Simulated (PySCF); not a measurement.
An unknown is described by computed data only.

Formula: C3H3ClF2.

| Item | Value |
| --- | --- |
| Polarisability | 54.3 au [CAM-B3LYP/def2-SVPD] |
| Triplet | lowest triplet excitation (Tamm–Dancoff): 4.18 eV [TDA CAM-B3LYP/def2-SVPD] |
| NMR, other nuclei | isotropic shieldings of nuclei other than C and H, by class: 324 (1 F), 339 (1 F), 810 (1 Cl) ppm [GIAO CAM-B3LYP/pcSseg-2] |
| UV, strongest line | among the 10 lowest singlet transitions: S2 at 6.82 eV (182 nm, f = 0.246) [TDDFT CAM-B3LYP/def2-SVPD] |
| Rotational structure | rotational constants A, B, C: 6.795, 1.383, 1.274 GHz [PBE0-D3(BJ)/def2-SVP] |
| 13C NMR | chemical shifts (computed TMS as zero) by class: 161.4 (1 C), 149.0 (1 C), 45.4 (1 C) ppm [GIAO CAM-B3LYP/pcSseg-2] |
| Valence photoelectron | vertical ionisation energy: 10.20 eV [ΔSCF CAM-B3LYP/def2-SVPD] |
| UV, first state | lowest singlet excitation: 6.77 eV (183 nm, f = 0.058) [TDDFT CAM-B3LYP/def2-SVPD] |

Electronic properties: PySCF, gas phase, density fitting. Levels stand in brackets. Isolated species at its PBE0-D3(BJ)/def2-SVP geometry (one conformer only). NMR values are class means; diastereotopic atoms form classes of their own.

Problem. What is the compound? Reason from the data.

Solution. Numbering: `[F:1]/[CH:2]=[C:3](\[F:4])[CH2:5][Cl:6]`. Its formula, C3H3ClF2, gives 1 degree of unsaturation: 0 rings and 1 π bond in the structure found. 3 carbons fall into 3 classes; from least to most shielded: vinylic C–F carbon [C3] (161.4 ppm), vinylic C–F carbon [C2] (149.0 ppm), sp3 C–Cl carbon [C5] (45.4 ppm). The other shieldings belong to: 324 ppm, vinyl fluorine [F4]; 339 ppm, vinyl fluorine [F1]; 810 ppm, alkyl chlorine [Cl6]. The first electron is taken from the HOMO, whose largest Löwdin shares are 0.30 on each of 2 atoms of one kind (vinylic C–F carbon), 0.14 on a vinyl fluorine and 0.12 on a vinyl fluorine. The optimised geometry has point group C1 and is an asymmetric top. Structure: `F/C=C(\F)CCl`. Computed isomers that give other values at the same levels: `FC1(F)C[C@H]1Cl` (rotational constant A: 5.580 GHz; this holds for the one conformer computed). The assignments are read from this structure; whether some other isomer fits the data as well wasn't checked.

Shape of the structure used: `[F:1]/[CH:2]=[C:3](\[F:4])[CH2:5][Cl:6]`: C2–C3–C5–Cl6 -113°.

Wall time of the runs with 9 atoms in the input: PBE0-D3(BJ)/def2-SVP geometry optimisation (2 runs), 32 to 46 s each; CAM-B3LYP/pcSseg-2 NMR shielding, 64 s; TDDFT CAM-B3LYP/def2-SVPD, 2.1 min. They ran on one thread (processor not recorded). This isn't a like-for-like benchmark.
